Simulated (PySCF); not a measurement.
**Telling isomers of C3H3NO apart by NMR**

One averaged value for each set of equivalent atoms, single conformer, non-relativistic Hamiltonian, gas phase. Spin–spin couplings from B3LYP/pcJ-1; coordinates at the PBE0-D3(BJ)/def2-SVP level; shieldings: GIAO PBE0/pcSseg-1; PySCF.

Scale: TMS for 1H, 13C (reference shieldings calculated alike). Multiplet labels drop J under 1 Hz and among equivalent protons, and merge close values. Unscaled 3J(H,H) run several per cent high. Shifts are as computed. Against solution values, carbons near 30 ppm lie about +2 ppm off and those near 130 ppm about +5 ppm. Of 1211 compounds with measured shifts, 218 miss one by over three times the rms of a fit or turn the order of signals round; such compounds aren't used in these exercises.

(1) Tabulate the signals of `c1cnoc1`, `CC(=O)C#N` and their relative energies.

(2) What is the quickest way to tell c1cnoc1 from CC(=O)C#N?

Results:

(1) 
```tsv
SMILES	carbon types	δC	δH	E rel. (kcal/mol)
c1cnoc1	3×CH	162.5, 152.6, 107.9	8.44 (d, 1H), 8.17 (d, 1H), 6.41 (t, 1H)	15.8
CC(=O)C#N	2×C 1×CH3	178.6, 118.0, 34.6	2.43 (s, 3H)	0.0
```

Energies are electronic energies at PBE0/pcSseg-1 on these geometries, without zero-point or thermal terms, each for the one conformer computed, which needn't be the lowest.

(2) Both give the same number of carbon signals, but DEPT or the intensities differ. The first has an aromatic CH next to the ring oxygen at 162.5 ppm, the second an acyl cyanide carbonyl carbon (C) at 178.6 ppm. In the proton spectra the most deshielded non-exchanging signals are 8.44 (d, J = 1.9 Hz, 1H) and 2.43 (s, 3H).

Wall-clock times with 8 atoms in the input: PBE0/pcSseg-1 NMR shielding (2 runs), 4.9 to 8.9 s each; B3LYP/pcJ-1 indirect spin-spin coupling (2 runs), 14 to 26 s each. They ran on one thread of Arm Neoverse N1 (where recorded). This isn't a like-for-like benchmark. Some hosts were shared with other jobs, which can slow a run.
